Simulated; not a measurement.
The input, for the program:

```yaml
crystal:
  periodic: [false, false, false]
  atoms:
    - {symbol: Si, position_ang: [0.000000, 0.000000, 0.329237]}
    - {symbol: Mg, position_ang: [0.000000, 0.000000, -2.206517]}
    - {symbol: H, position_ang: [0.000000, 0.000000, 1.877281]}
basis:
  gaussian: {orbitals: def2-mTZVP}
magnetization: {spin_polarized: false, initial_magnetization: 1}
correlation: {active_space: {window: {electrons: 7, orbitals: 4}}}
output: {forces: true}
```

```sh
$ dft run in.yaml --threads 1 --pin off --events-out ev --progress --plain --max-ram 2393MiB
```

(1) Roughly how long does this take on 1 thread of Intel Xeon, shared host, and how much host memory?

```
364 factors; integrals over basis functions are off by at most 7.5e-4 eV
mean field evaluation 1: about -13305.3600 eV, gradient 7.3e0 eV
mean field evaluation 2: about -13305.3625 eV, gradient 7.2e0 eV
mean field evaluation 4: about -13305.8074 eV, gradient 7.7e-1 eV
mean field evaluation 8: about -13305.8143 eV, gradient 4.0e-3 eV
mean field evaluation 16: about -13303.5886 eV, gradient 1.4e-2 eV
mean field evaluation 32: about -13303.5797 eV, gradient 9.0e-7 eV
mean field evaluation 64: about -13305.8143 eV, gradient 7.2e-7 eV
mean field evaluation 96: about -13305.7280 eV, gradient 2.5e0 eV
mean field -13305.83506012 eV, -488.9804194405 hartree, gradient 7.3e-6 eV, S^2 0.750000; 10 other end points of the search recorded, 0 dependent functions left out
reference -13305.83506012 eV, -488.9804194405 hartree; 14, 13 occupied and 25, 26 virtual orbitals, 364 factors
state -13305.83506012 eV, -488.9804194405 hartree
the calculation of the forces begins
Total energy: -13305.83506012 eV, -488.9804194405 hartree
Atom 0 at     0.000000     0.000000     0.329237 Å, force     0.000000     0.000000     1.007653 eV/Å
Atom 1 at     0.000000     0.000000    -2.206517 Å, force    -0.000000     0.000000     0.135638 eV/Å
Atom 2 at     0.000000     0.000000     1.877281 Å, force    -0.000000     0.000000    -1.143290 eV/Å
Dipole moment:     0.000000    -0.000000    -0.970557 e Å
```

Forces (eV/Å):
```
Si   0.000  0.000  1.008
Mg   0.000  0.000  0.136
H    0.000  0.000 -1.143
```

Answers

(1) 3.5 s wall and 0.09 GiB.
